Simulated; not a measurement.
Species: C$_{4}$H$_{8}$, charge 0, singlet. C4H8 (2-methylprop-1-ene, SMILES C=C(C)C).
B3LYP-D3(BJ)/def2-TZVP minimum from the program:
```
C
C 1 1.3301
H 2 1.0831 1 121.53
H 2 1.0831 3 116.94 1 180.00
C 1 1.5018 2 122.22 3 0.00
H 5 1.0896 1 111.83 2 0.00
H 5 1.0944 6 108.38 1 -122.37
H 5 1.0944 6 108.38 7 -115.25
C 1 1.5018 2 122.22 3 -180.00
H 9 1.0896 1 111.83 2 0.00
H 9 1.0944 10 108.38 1 -122.37
H 9 1.0944 10 108.38 11 -115.25
```
Charge 0, spin multiplicity 1.

Property: enthalpy of formation at 298 K (by atomisation, with harmonic B3LYP-D3(BJ) thermal terms and the atoms' measured values of the G2/97 table; no spin-orbit terms), in kcal/mol. Open shells are spin-unrestricted; no spin-orbit coupling. CBS(X,Y): correlation extrapolated as X^-3, Hartree-Fock from the larger set. A bracket is a step between two methods taken in the basis named. The functionals are non-relativistic, so their misses hold any scalar relativity. Double hybrids freeze cores in their MP2 part. '+ core + X2C': CCSD(T) terms for core correlation (cc-pwCVTZ) and scalar relativity (cc-pVTZ-DK). Where a partner has so few electrons that a lower coupled-cluster level is exact, that level stands in.

Measured: -4.2 kcal/mol, -17.6 kJ/mol (Active Thermochemical Tables 1.112 (ions: stationary electron), as tabulated in the package chemicals); atomic spin-orbit terms, which the calculations lack, would raise the computed values.

Q: What does PBE/def2-TZVPD give here, and how do the other levels compare?

A: PBE gives -19.2 kcal/mol, 15.0 kcal/mol below it. Errors of the others: B3LYP/def2-TZVPD 7.2; PBE0/def2-TZVPD -1.9; wB97M-V/def2-TZVPD 0.8; B2PLYP/def2-TZVPD 14.8; CCSD(T)/CBS(cc-pVTZ,cc-pVQZ) + core + X2C -0.6; CCSD(T)/CBS(cc-pVTZ,cc-pVQZ) + [CCSDT(Q) - CCSD(T)]/cc-pVDZ + core + X2C -1.2 kcal/mol. Nearer than PBE: B3LYP/def2-TZVPD, PBE0/def2-TZVPD, wB97M-V/def2-TZVPD, B2PLYP/def2-TZVPD, CCSD(T)/CBS(cc-pVTZ,cc-pVQZ) + core + X2C, CCSD(T)/CBS(cc-pVTZ,cc-pVQZ) + [CCSDT(Q) - CCSD(T)]/cc-pVDZ + core + X2C.
